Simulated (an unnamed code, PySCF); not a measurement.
Molecule: Be2H2, charge 0, multiplicity 1. SMILES: [BeH][BeH]
Coordinates optimised at B3LYP-D3(BJ)/def2-TZVP (unnamed code):
```xyz
4

H      0.0000     0.0000    -2.3848
Be     0.0000     0.0000    -1.0462
Be     0.0000     0.0000     1.0462
H      0.0000     0.0000     2.3848
```
Unstable Hartree-Fock reference: Be atom.

Wanted: enthalpy of formation at 298 K (from the atomisation energy, B3LYP-D3(BJ)/def2-TZVP harmonic zero-point and thermal terms from PySCF, and the atoms' enthalpies of formation in the G2/97 table; no spin-orbit terms, and no core term in the frozen-core levels), in kcal/mol. Cores are frozen in the correlated levels unless marked. UHF or UKS for open shells. No spin-orbit coupling. Non-relativistic. CBS(X,Y): correlation extrapolated as X^-3; Hartree-Fock from the larger set.

| level | program | enthalpy of formation at 298 K (kcal/mol) |
|---|---|---|
| HF/6-31G* | unnamed code | 110.0 |
| HF/def2-SVP | unnamed code | 111.5 |
| HF/def2-SVPD | unnamed code | 110.9 |
| HF/def2-TZVPP | unnamed code | 114.9 |

Question: Estimate the value at CCSD(T)/CBS(def2-TZVPPD,def2-QZVPPD) as computed with the unnamed code.

Answer: 89.2 kcal/mol
